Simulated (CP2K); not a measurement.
**C3H6Cl2 (1,3-dichloropropane): GFN1-xTB**

Aim: the energy change on altering one bond length of C3H6Cl2 (1,3-dichloropropane) at GFN1-xTB, from 2 runs. 

Program for the calculation: CP2K 2026.2.

2 further runs of the same task are left out: 2 set aside as unsound or not needed.

## (1) The structure to begin with

C3H6Cl2 has 11 atoms, charge 0, and is taken as a singlet. SMILES: `ClCCCCl`. The coordinates come from a GFN2-xTB relaxation. This is one conformer, not always the lowest.

Bond lengths: Cl1–C2 1.784 Å, C2–C3 1.521 Å, C3–C4 1.520 Å, C4–Cl5 1.788 Å, C2–H6 1.090 Å, C2–H7 1.090 Å, C3–H8 1.092 Å, C3–H9 1.091 Å, C4–H10 1.089 Å, C4–H11 1.090 Å. Some angles: Cl1–C2–C3 110.1°, C2–C3–C4 111.6°, C3–C4–Cl5 111.1°, Cl1–C2–H6 107.0°, Cl1–C2–H7 107.1°, C3–C2–H6 111.4°, C3–C2–H7 111.2°, C2–C3–H8 109.5°, C2–C3–H9 109.4°, C4–C3–H8 108.3°.

## (2) A single-point energy at GFN1-xTB

Input file mol.inp:

```
&GLOBAL
  PROJECT_NAME mol
  RUN_TYPE ENERGY
  PRINT_LEVEL MEDIUM
&END GLOBAL
&FORCE_EVAL
  METHOD Quickstep
  &DFT
    CHARGE 0
    MULTIPLICITY 1
    &QS
      METHOD XTB
      EPS_DEFAULT 1.0E-10
      &XTB
        GFN_TYPE TBLITE
        &TBLITE
          METHOD GFN1
        &END TBLITE
        CHECK_ATOMIC_CHARGES F
      &END XTB
    &END QS
    &POISSON
      PERIODIC NONE
      POISSON_SOLVER ANALYTIC
    &END POISSON
    &SCF
      SCF_GUESS ATOMIC
      EPS_SCF 1.0E-07
      MAX_SCF 150
      ADDED_MOS 2
      &DIAGONALIZATION
        ALGORITHM STANDARD
      &END DIAGONALIZATION
      &MIXING
        METHOD DIRECT_P_MIXING
        ALPHA 0.4
      &END MIXING
    &END SCF
    &PRINT
      &MOMENTS
        PERIODIC F
        REFERENCE COM
        MAX_MOMENT 1
      &END MOMENTS
      &MO ON
        ENERGIES T
        OCCUPATION_NUMBERS T
        NDIGITS 6
        &EACH
          QS_SCF 0
        &END EACH
        ADD_LAST NUMERIC
      &END MO
      &HIRSHFELD OFF
      &END HIRSHFELD
    &END PRINT
  &END DFT
  &SUBSYS
    &CELL
      ABC [angstrom] 19.6 20.5 18.8
      PERIODIC NONE
    &END CELL
    &COORD
      Cl    11.611150    12.475140     9.176165
      C     10.609910    11.179780     9.884375
      C     10.502790    10.012760     8.914435
      C      9.685080     8.871930     9.498765
      Cl     7.988850     9.369660     9.768685
      H     11.090260    10.880010    10.816125
      H      9.630880    11.609690    10.093805
      H     11.502110     9.635510     8.685295
      H     10.046420    10.354630     7.983875
      H      9.654710     8.024860     8.814675
      H     10.075180     8.554690    10.465665
    &END COORD
  &END SUBSYS
&END FORCE_EVAL
```

Run with:

```sh
OMP_NUM_THREADS=1 cp2k.psmp -i mol.inp > mol.out 2>&1
```

The program printed:

```text
CP2K| version string:                                       CP2K version 2026.2
[...]
 GLOBAL| Method name                                                        CP2K
[...]
 GLOBAL| Run type                                                         ENERGY
[...]
                             - Atoms:                                         11
[...]
                             - Spherical basis functions:                     42
[...]
 Number of electrons:                                                         32
[...]
  *** SCF run converged in    11 steps ***
[...]
  Fermi energy:                                                -0.24611183041786
[...]
 TB_DIPOLE| Moment [Debye]          0.63906175      -1.56746801       0.20249005
 TB_DIPOLE| Derivative [a.u.]       0.00000000       0.00000000       0.00000000
[...]
 ENERGY| Total FORCE_EVAL ( QS ) energy [hartree]            -18.083430411959725
[...]
```

It took 0.26 s on 1 thread of Arm Neoverse V1, shared host.

## (3) The distorted shape

Input file molecule.inp:

```
&GLOBAL
  PROJECT_NAME molecule
  RUN_TYPE ENERGY
  PRINT_LEVEL MEDIUM
&END GLOBAL

&FORCE_EVAL
  METHOD QS
  &DFT
    CHARGE 0
    MULTIPLICITY 1
    &QS
      METHOD XTB
      EPS_DEFAULT 1.0E-10
      &XTB
        GFN_TYPE TBLITE
        &TBLITE
          METHOD GFN1
        &END TBLITE
        CHECK_ATOMIC_CHARGES F
      &END XTB
    &END QS
    # cluster boundary conditions
    &POISSON
      PERIODIC NONE
      POISSON_SOLVER ANALYTIC
    &END POISSON
    &SCF
      SCF_GUESS ATOMIC
      EPS_SCF 1.0E-07
      MAX_SCF 150
      ADDED_MOS 2
      &DIAGONALIZATION
        ALGORITHM STANDARD
      &END DIAGONALIZATION
      &MIXING
        METHOD DIRECT_P_MIXING
        ALPHA 0.4
      &END MIXING
    &END SCF
    &PRINT
      &MOMENTS
        PERIODIC F
        REFERENCE COM
        MAX_MOMENT 1
      &END MOMENTS
      &MO ON
        ENERGIES T
        OCCUPATION_NUMBERS T
        NDIGITS 6
        &EACH
          QS_SCF 0
        &END EACH
        ADD_LAST NUMERIC
      &END MO
      &HIRSHFELD OFF
      &END HIRSHFELD
    &END PRINT
  &END DFT
  &SUBSYS
    # box in angstrom
    &CELL
      ABC [angstrom] 19.7 20.5 18.8
      PERIODIC NONE
    &END CELL
    &COORD
      Cl    11.615760    12.475140     9.176165
      C     10.614520    11.179780     9.884375
      C     10.507400    10.012760     8.914435
      C      9.689690     8.871930     9.498765
      Cl     7.993460     9.369660     9.768685
      H     11.094870    10.880010    10.816125
      H      9.635490    11.609690    10.093805
      H     11.706540     9.560077     8.639477
      H     10.051030    10.354630     7.983875
      H      9.659320     8.024860     8.814675
      H     10.079790     8.554690    10.465665
    &END COORD
  &END SUBSYS
&END FORCE_EVAL
```

Run with:

```sh
OMP_NUM_THREADS=1 cp2k.psmp -i molecule.inp -o molecule.out
```

The program printed:

```text
CP2K| version string:                                       CP2K version 2026.2
[...]
 GLOBAL| Method name                                                        CP2K
[...]
 GLOBAL| Run type                                                         ENERGY
[...]
                             - Atoms:                                         11
[...]
                             - Spherical basis functions:                     42
[...]
 Number of electrons:                                                         32
[...]
  *** SCF run converged in    10 steps ***
[...]
  Fermi energy:                                                -0.24700323994106
[...]
 TB_DIPOLE| Moment [Debye]          0.54099597      -1.52196040       0.24495242
 TB_DIPOLE| Derivative [a.u.]       0.00000000       0.00000000       0.00000000
[...]
 ENERGY| Total FORCE_EVAL ( QS ) energy [hartree]            -18.064939091963751
[...]
```

Run time: 0.26 s. Hardware: 1 thread of Arm Neoverse V1, shared host.

## (4) Results

Level: GFN1-xTB.

| quantity | value |
| --- | --- |
| first shape: total energy | -18.08343 Eh |
| first shape: dipole moment (from atomic charges alone) | 1.70 D |
| first shape: HOMO energy | -12.33 eV |
| first shape: LUMO energy | -5.82 eV |
| first shape: HOMO–LUMO gap | 6.52 eV |
| distorted shape: total energy | -18.06494 Eh |
| distorted shape: dipole moment (from atomic charges alone) | 1.63 D |
| distorted shape: HOMO energy | -12.34 eV |
| distorted shape: LUMO energy | -5.84 eV |
| distorted shape: HOMO–LUMO gap | 6.50 eV |
| energy change with the C3–H8 bond stretched from 1.092 to 1.311 Å | 0.503 eV |

What this shows: With the C3–H8 bond stretched from 1.092 to 1.311 Å the energy rises by 0.50 eV (11.6 kcal/mol). The first shape isn't relaxed at this level, so the change isn't measured from a minimum. The dipole (first shape) comes from point charges on the atoms alone, without atomic dipoles, so it is partial. The dipole (distorted shape) comes from point charges on the atoms alone, without atomic dipoles, so it is partial.
